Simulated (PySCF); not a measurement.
# One shape, several levels: triplet [NH4]+

Aim: a comparison of 6 runs (U-r2SCAN/def2-TZVPP, U-wB97M-V/def2-TZVPP, UB3LYP/def2-TZVPP, UBHLYP/def2-TZVPP, UM06-2X/def2-TZVPP, UPBE0/def2-TZVPP) of triplet [NH4]+. The job is set up through a Python script.

Program for the calculation: PySCF 2.14.0.

5 further runs of the same task are left out: 1 that didn't finish, 4 set aside as unsound or not needed. Runs told in other sessions of the task aren't counted.

### Step 1. The structure to begin with

The species is [NH4]+ (5 atoms), meant as a triplet with charge +1. As SMILES of the parent species, `[NH4+]`. The shape is that of a GFN2-xTB optimisation. That shape belongs to the parent species and isn't relaxed for this state.

Bond lengths: N1–H2 1.030 Å, N1–H3 1.029 Å, N1–H4 1.030 Å, N1–H5 1.030 Å. Angles: H2–N1–H3 109.5°, H2–N1–H4 109.4°, H2–N1–H5 109.5°, H3–N1–H4 109.5°, H3–N1–H5 109.4°, H4–N1–H5 109.5°.

### Step 2. The energy at U-r2SCAN/def2-TZVPP (run 1)

calc.py

```python
from pyscf import gto, dft

system = gto.Mole()
system.atom = [
    ('N', (0.000080, 0.000050, -0.000010)),
    ('H', (0.455870, -0.450720, 0.805650)),
    ('H', (-0.977900, 0.217540, 0.236550)),
    ('H', (0.024080, -0.637350, -0.808220)),
    ('H', (0.497880, 0.870480, -0.233970)),
]
system.max_memory = 1860
system.basis = 'def2-tzvpp'
system.charge = 1
system.spin = 2
system.verbose = 3
system.build()

mf = dft.UKS(system, xc='r2scan')
mf.conv_tol = 1e-10
mf.grids.level = 5
mf.kernel()
if not mf.converged:
    mf = mf.newton().run(mf.mo_coeff, mf.mo_occ)

e_final = mf.e_tot
print('Final energy', e_final)
```

Command:

```
$ OMP_NUM_THREADS=1 python calc.py
```

Log:

```text
WARN: HOMO -0.00930859914618054 >= LUMO -0.517638613213772

WARN: HOMO -0.383544382404004 >= LUMO -0.943630478917441

WARN: HOMO -0.348684837002246 >= LUMO -0.851410086656024

WARN: HOMO -0.342268083733572 >= LUMO -0.831741412676024

WARN: HOMO -0.342022136492574 >= LUMO -0.831156562411508

WARN: HOMO -0.34235007352185 >= LUMO -0.831164441927683

WARN: HOMO -0.342407801232596 >= LUMO -0.83111259811286

WARN: HOMO -0.342391716523913 >= LUMO -0.830985205011068

WARN: HOMO -0.342408145170403 >= LUMO -0.831192384901051

WARN: HOMO -0.342428562160002 >= LUMO -0.831478021901113

WARN: HOMO -0.342442095030179 >= LUMO -0.831672632796206

WARN: HOMO -0.342452247676626 >= LUMO -0.831646405303211

WARN: HOMO -0.34244514085475 >= LUMO -0.831782431759663

WARN: HOMO -0.342429072936916 >= LUMO -0.831999834793876

WARN: HOMO -0.342386993215868 >= LUMO -0.831891493739867

WARN: HOMO -0.342375994692944 >= LUMO -0.830822952016959

WARN: HOMO -0.342325457105424 >= LUMO -0.83109580357457

WARN: HOMO -0.342324192808498 >= LUMO -0.831122397109631

WARN: HOMO -0.342543017459214 >= LUMO -0.832500250345255

WARN: HOMO -0.342570353467856 >= LUMO -0.832562338258107

WARN: HOMO -0.343003806399103 >= LUMO -0.83189908644782

WARN: HOMO -0.343321215351018 >= LUMO -0.832006811798855

WARN: HOMO -0.343124795067936 >= LUMO -0.832328701175356

WARN: HOMO -0.343056563184497 >= LUMO -0.832560218796736

WARN: HOMO -0.342577682683647 >= LUMO -0.833095447654898

WARN: HOMO -0.34224644802417 >= LUMO -0.833363361354067

WARN: HOMO -0.342699013006303 >= LUMO -0.833015809316208

WARN: HOMO -0.342421333977747 >= LUMO -0.833139223281322

WARN: HOMO -0.342467171188524 >= LUMO -0.832988846174779

WARN: HOMO -0.342501397605581 >= LUMO -0.832991443162065

WARN: HOMO -0.342496236632336 >= LUMO -0.833012748888962

WARN: HOMO -0.342524379714213 >= LUMO -0.833290384236534

WARN: HOMO -0.34246731549743 >= LUMO -0.833308917898947

WARN: HOMO -0.342545310755938 >= LUMO -0.833392063802179

WARN: HOMO -0.342599602132509 >= LUMO -0.83340360276074

WARN: HOMO -0.342555687591712 >= LUMO -0.833453728413424

WARN: HOMO -0.342505289177936 >= LUMO -0.833421785795736

WARN: HOMO -0.342519676507763 >= LUMO -0.833445710863344

WARN: HOMO -0.342505722882109 >= LUMO -0.833447933396279

WARN: HOMO -0.342461379652654 >= LUMO -0.833506868619374

WARN: HOMO -0.342458383766541 >= LUMO -0.833512929821723

WARN: HOMO -0.342465979374147 >= LUMO -0.833509514837672

WARN: HOMO -0.342436813671505 >= LUMO -0.833532429662966

WARN: HOMO -0.342450942620395 >= LUMO -0.833532022890545

WARN: HOMO -0.342438881122369 >= LUMO -0.833544883412941

WARN: HOMO -0.342438905570482 >= LUMO -0.833543517300079

WARN: HOMO -0.342437806540786 >= LUMO -0.833550098885432

WARN: HOMO -0.342438717027768 >= LUMO -0.833546158211895

WARN: HOMO -0.342438006188416 >= LUMO -0.833546757106745

WARN: HOMO -0.342437396125575 >= LUMO -0.833547725443402

WARN: HOMO -0.342437261556739 >= LUMO -0.833547926259939

converged SCF energy = -56.3625835890944  <S^2> = 2.0048595  2S+1 = 3.0032379
Final energy -56.36258358909444
```

It took 1.9 min on 1 thread of Arm Neoverse V2, shared host; peak memory 0.48 GiB.

### Step 3. A single-point energy at U-wB97M-V/def2-TZVPP (run 2)

Edit calc.py of step 2 so:

```diff
@@ -10,11 +10,12 @@
 ]
+system.verbose = 3
+system.charge = 1
 system.max_memory = 1860
+system.spin = 2
 system.basis = 'def2-tzvpp'
-system.charge = 1
-system.spin = 2
-system.verbose = 3
 system.build()
 
-mf = dft.UKS(system, xc='r2scan')
+mf = dft.UKS(system, xc='wb97m-v')
 mf.conv_tol = 1e-10
+mf.nlcgrids.level = 1
 mf.grids.level = 5
@@ -25,2 +26,2 @@
 e_final = mf.e_tot
-print('Final energy', e_final)
+print(f'total energy: {e_final:.8f} hartree')
```

Command:

```
$ OMP_NUM_THREADS=1 python calc.py
```

Log:

```text
WARN: HOMO 0.0294766155586075 >= LUMO -0.563954468241852

WARN: HOMO -0.466513155005281 >= LUMO -0.872489447572121

WARN: HOMO -0.42982436064154 >= LUMO -0.732287698487248

WARN: HOMO -0.424333667690561 >= LUMO -0.704846529897253

WARN: HOMO -0.423758494002001 >= LUMO -0.701734821929151

WARN: HOMO -0.423613666962829 >= LUMO -0.700574242494788

WARN: HOMO -0.423587185528604 >= LUMO -0.700126453311782

WARN: HOMO -0.423528342765465 >= LUMO -0.699901934773997

WARN: HOMO -0.423476136956957 >= LUMO -0.699865602651059

WARN: HOMO -0.423422533390578 >= LUMO -0.699933857082392

WARN: HOMO -0.424209014578686 >= LUMO -0.696033894907025

WARN: HOMO -0.423820940283008 >= LUMO -0.697922741053866

WARN: HOMO -0.424718191397929 >= LUMO -0.693132052242433

WARN: HOMO -0.424874444820006 >= LUMO -0.692746491281802

WARN: HOMO -0.42491817447155 >= LUMO -0.692790478865064

WARN: HOMO -0.424722285650432 >= LUMO -0.693694797280436

WARN: HOMO -0.423329248970425 >= LUMO -0.700101230440666

WARN: HOMO -0.423291003567179 >= LUMO -0.700883433618095

WARN: HOMO -0.423013206753971 >= LUMO -0.701912483052674

WARN: HOMO -0.423085152209012 >= LUMO -0.701676368800655

WARN: HOMO -0.423085490994694 >= LUMO -0.701687476542503

WARN: HOMO -0.423105254704446 >= LUMO -0.70162863257967

WARN: HOMO -0.423103674133969 >= LUMO -0.701634202995535

WARN: HOMO -0.423104670374379 >= LUMO -0.701627963878572

WARN: HOMO -0.423121291336173 >= LUMO -0.701590092851639

WARN: HOMO -0.423107846572009 >= LUMO -0.701626309893676

WARN: HOMO -0.423098894945525 >= LUMO -0.701660998286926

WARN: HOMO -0.423103080761443 >= LUMO -0.701638586536589

WARN: HOMO -0.423107545647611 >= LUMO -0.701629396800229

WARN: HOMO -0.423103136841959 >= LUMO -0.701636331880984

WARN: HOMO -0.423103643852343 >= LUMO -0.701640785837988

WARN: HOMO -0.423102252701987 >= LUMO -0.70164406000336

WARN: HOMO -0.423102693894457 >= LUMO -0.701642285188768

WARN: HOMO -0.423102693903154 >= LUMO -0.701642134949175

WARN: HOMO -0.423102717449694 >= LUMO -0.701642586532728

WARN: HOMO -0.423102700784874 >= LUMO -0.701642462431408

converged SCF energy = -56.3503859259379  <S^2> = 2.0013845  2S+1 = 3.0009229
total energy: -56.35038593 hartree
```

It took 2 min on 1 thread of Arm Neoverse V2, shared host; peak memory 0.49 GiB.

Runs 3 to 5 aren't shown in full; the table further down has their settings and results.

### Step 4. The energy at UPBE0/def2-TZVPP (run 6)

input.py

```python
from pyscf import gto, dft

molecule = gto.M(
    atom=[
    ('N', (0.000080, 0.000050, -0.000010)),
    ('H', (0.455870, -0.450720, 0.805650)),
    ('H', (-0.977900, 0.217540, 0.236550)),
    ('H', (0.024080, -0.637350, -0.808220)),
    ('H', (0.497880, 0.870480, -0.233970)),
],
    spin=2,
    basis='def2-tzvpp',
    max_memory=1860,
    verbose=4,
    charge=1,
)

mf = dft.UKS(molecule)
mf.xc = 'pbe0'
mf.grids.level = 5
mf.conv_tol = 1e-10
mf.kernel()
if not mf.converged:
    mf = mf.newton().run(mf.mo_coeff, mf.mo_occ)

etot = mf.e_tot
print('E(%s) = %.9f' % ('PBE0', etot))
```

Command:

```
$ OMP_NUM_THREADS=1 python input.py
```

Log:

```text
PySCF version 2.14.0

[... 52 lines left out ...]
[... the frontier-level lines of each cycle are left out ...]
[... 25 lines left out ...]
[... 29 lines left out ...]
[... 29 lines left out ...]
[... 29 lines left out ...]
[... 29 lines left out ...]
[... 29 lines left out ...]
[... 5 lines left out ...]

cycle= 31 E= -56.3273059576655  delta_E= 3.7e-09  |g|= 3.81e-06  |ddm|= 0.0012


cycle= 32 E= -56.3273059572395  delta_E= 4.26e-10  |g|= 1.56e-06  |ddm|= 0.000641


cycle= 33 E= -56.3273059572289  delta_E= 1.06e-11  |g|= 8.15e-07  |ddm|= 0.000125


Extra cycle  E= -56.3273059572309  delta_E= -1.98e-12  |g|= 5.71e-07  |ddm|= 1.03e-05
converged SCF energy = -56.3273059572309  <S^2> = 2.003226  2S+1 = 3.0021499
E(PBE0) = -56.327305957
```

Wall time 30 s (1 thread of Arm Neoverse V2, shared host); peak memory 0.42 GiB.

### Step 5. Overview of the runs

```tsv
run	level	nlc grid	energy (Eh)	HOMO energy (eV)	⟨S²⟩	wall time
1	U-r2SCAN/def2-TZVPP	–	-56.362584	-9.32	2.005	1.9 min
2	U-wB97M-V/def2-TZVPP	1	-56.350386	-11.51	2.001	2 min
3	UB3LYP/def2-TZVPP	–	-56.401489	-9.71	2.002	30 s
4	UBHLYP/def2-TZVPP	–	-56.354621	-10.32	2.004	25 s
5	UM06-2X/def2-TZVPP	–	-56.345235	-10.49	2.002	1.7 min
6	UPBE0/def2-TZVPP	–	-56.327306	-9.76	2.003	30 s
```

### Step 6. What came out

```
                                 quantity         value
                      run 6: total energy  -56.32731 Eh
run 6: HOMO energy (highest over α and β)      -9.76 eV
                              run 6: ⟨S²⟩         2.003
```

What this shows: Totals of different functionals can't be ranked against each other. All runs together took 7 min, the longest 2 min.
